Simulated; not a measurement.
Results of r²SCAN (PAW) for rock-salt BaO.

A relaxed, unreconstructed slab of the (110) face has 16 atoms, two equal faces of 21.734 Å² each and an energy of -52285.5253 eV. A bulk cell of 4 atoms with the same orientation and in-plane k mesh has -13071.9239 eV. Energies are extrapolated to zero smearing.

Run with plane-wave cutoff 500 eV, 6×8×1 k mesh (along the axes of the cell as run), gaussian smearing 0.02 eV, scalar-relativistic PAW data made under PBE.

Worked out: γ = (E_slab − N E_bulk per atom)/2A = [-52285.5253 − 16 × (-13071.9239/4)]/(2 × 21.734) = 0.0499 eV/Å². With 16.022 J/m² per eV/Å² this is 0.80 J/m², or 1.09 eV per surface cell and face.
